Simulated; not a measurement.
# H2Si: active-space calculation from a Python script

Wanted for H2Si: an active-space calculation. SMILES: [SiH2].

Computed with an electronic-structure code through its Python package. The levels of theory stand in the script.

**1. The system**

Bond lengths: Si1–H2 1.442 Å, Si1–H3 1.442 Å. Angles: H2–Si1–H3 123.6°.

The script holds or builds the structure itself.

**2. The script**

File h2si.py:

```python
"""Active-space calculation on H2Si."""

import dft as az


def main() -> None:
    geometry_ang = [
        ("Si", [-0.31379, 0.29933, -0.13646]),
        ("H", [0.85057, 0.79853, 0.55305]),
        ("H", [-0.53678, -1.09786, -0.41659]),
    ]
    geometry = az.Crystal.molecule()
    for symbol, xyz in geometry_ang:
        geometry = geometry.atom(symbol, xyz)

    calc = geometry.calculation()
    calc = calc.basis(gaussian="cc-pVDZ")
    calc = calc.correlation(active_electrons=2, active_orbitals=2)
    for method in [None, "sc_nevpt2", "fic_mrcisd_q"]:
        r = (calc if method is None else calc.correlation(method)).run().report
        space = r["configurations"]
        state = space["states"][0]
        print(method or "casscf", f"total {r['free_energy_ev'] / 27.211386246:.6f} Ha, active-space state {state['energy']['hartree']:.6f} Ha, mean field {r['reference_energy_ev'] / 27.211386246:.6f} Ha")
        print("  determinants", state["n_determinants"], " natural occupations", [round(n, 3) for n in space["natural_occupations"]])
    print("effectively unpaired electrons, sum of min(n, 2 - n):", round(sum(min(n, 2 - n) for n in space["natural_occupations"]), 3))


if __name__ == "__main__":
    main()
```

**3. The calls as engine input**

The engine receives this input (first run):

```yaml
crystal:
  periodic: [false, false, false]
  atoms:
    - { symbol: Si, position_ang: [-0.31379, 0.29933, -0.13646] }
    - { symbol: H, position_ang: [0.85057, 0.79853, 0.55305] }
    - { symbol: H, position_ang: [-0.53678, -1.09786, -0.41659] }
basis:
  gaussian:
    orbitals: cc-pVDZ
correlation:
  active_space:
    window:
      electrons: 2
      orbitals: 2
```

**4. The run**

On the command line:

```sh
$ python h2si.py
```

Log:

```text
casscf total -290.013173 Ha, active-space state -290.013173 Ha, mean field -289.991620 Ha
  determinants 4  natural occupations [1.882, 0.118]
sc_nevpt2 total -290.084377 Ha, active-space state -290.013166 Ha, mean field -289.991620 Ha
  determinants 2  natural occupations [1.882, 0.118]
fic_mrcisd_q total -290.111998 Ha, active-space state -290.013166 Ha, mean field -289.991620 Ha
  determinants 2  natural occupations [1.882, 0.118]
effectively unpaired electrons, sum of min(n, 2 - n): 0.236
```

It took 1.1 s on 1 thread of Arm Neoverse V1, shared host; peak memory 0.14 GiB.

**5. What changed from run to run**

The engine's inputs for the other runs:

Run 2, against run 1:

```diff
@@ -10,0 +11 @@
+  method: sc_nevpt2
```

Run 3, against run 1:

```diff
@@ -10,0 +11 @@
+  method: fic_mrcisd_q
```

Lines on the test bed's own set-up are left out of the output.

**6. The runs side by side**

One row for each of the 3 runs:

```csv
run,method,energy (eV),SCF cycles,CPU time (s)
1,not set,-7891.6605,10,0.15
2,sc_nevpt2,-7893.5980,11,0.16
3,fic_mrcisd_q,-7894.3496,11,0.31
```

**7. Summary of results**

```
           quantity         value
natural occupations  1.882, 0.118
      runs compared             3
```

**Reading.** All 3 runs converged, in 10 to 11 cycles. The geometry is a force-field or estimated start, not a minimum of this method, and the basis set is short of its limit. The active space starts as a window about the frontier orbitals and is then optimised, not chosen by chemistry.
